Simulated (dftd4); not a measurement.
H$_{2}$O$_{2}$, charge -1, doublet, at the geometry of the source list (a state made from the parent by changing its charge; the spin is typed, not shown lowest); dftd4 4.2.0 with D4 for revpbe.

Input for dftd4:
```
$ dftd4 mol.xyz --func revpbe --charge -1 --json dftd4.json --noedisp

# file mol.xyz
4

O     -0.63540000     0.00540000     0.31800000
O      0.63520000     0.01270000    -0.31820000
H     -1.23890000    -0.02600000    -0.43600000
H      1.23910000     0.00790000     0.43620000
```

Problem. Predict the main parts of the log of this dftd4 run.

Solution. 
```
                    ____  _____ _____     ____  _  _
      -------------|  _ \|  ___|_   _|---|  _ \| || |------------
     |             | | | | |_    | | ___ | | | | || |_           |
     |             | |_| |  _|   | ||___|| |_| |__   _|          |
     |             |____/|_|     |_|     |____/   |_|            |
     |             ===================================           |
     |            E. Caldeweyher, S. Ehlert & S. Grimme          |
     |          Mulliken Center for Theoretical Chemistry        |
     |                    University of Bonn                     |
      -----------------------------------------------------------

Rational (Becke-Johnson) damping: revpbe-D4-ATM
---------------------
  s6         1.0000
  s8         1.7468
  s9         1.0000
  a1         0.5363
  a2         3.0726
 alp        16.0000
--------------------

Dispersion energy:      -4.5972826470904E-03 Eh

[Info] JSON dump of results written to 'dftd4.json'
```
